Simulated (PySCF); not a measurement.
Core-level binding energies of 2-methylaziridine

Species: 2-methylaziridine, C₃H₇N.
Numbering: `[CH3:1][C@@H:2]1[CH2:3][NH:4]1`

Cartesian coordinates in Å at the PBE0-D3(BJ)/def2-SVP level; atoms count from 1:
```xyz
11
C3H7N angstrom
C      1.2806    0.1938   -0.1831
C     -0.0731   -0.4226   -0.3999
C     -1.3021    0.2944    0.0034
N     -0.8630   -0.8908    0.7275
H      1.2698    0.8772    0.6817
H      1.6018    0.7720   -1.0637
H      2.0430   -0.5790    0.0054
H     -0.1353   -1.0842   -1.2740
H     -2.2280    0.1826   -0.5712
H     -1.1786    1.2796    0.4699
H     -0.4150   -0.6229    1.6039
```

Computed with delta-SCF UKS SCAN, pcX-2 on the ionised atom, pcseg-1 elsewhere, spin-free X2C (PySCF). Vertical ΔSCF values, vacuum level as zero.

**Question.** Give the core binding energies atom by atom.

**Answer.** 
```csv
atom(s),bonded to,level,binding energy (eV),above the level's lowest (eV),count
C1,C and 3 H,C 1s,290.98,0.00,1
C2,"N, 2 C and H",C 1s,291.44,+0.46,1
C3,"N, C and 2 H",C 1s,291.29,+0.31,1
N4,2 C and H,N 1s,404.88,0.00,1
```

The listed C 1s values span 0.46 eV, from C1 (bonded to C and 3 H) to C2 (bonded to N, 2 C and H). Summing the Pauling electronegativity differences to the bonded atoms, each weighted by its formal bond order, gives -1.05 for the lowest site and +0.14 for the highest; no listed site has a larger sum than the highest.

**Question.** Express the binding energy of C 1s of C2 in atomic units and per mole.

**Answer.** 291.44 eV = 10.7102 Eh = 28120 kJ/mol.

Isolated species at its PBE0-D3(BJ)/def2-SVP geometry, gas phase.

Time: 26 s. Hardware: one thread of an x86-64 server (shared host).
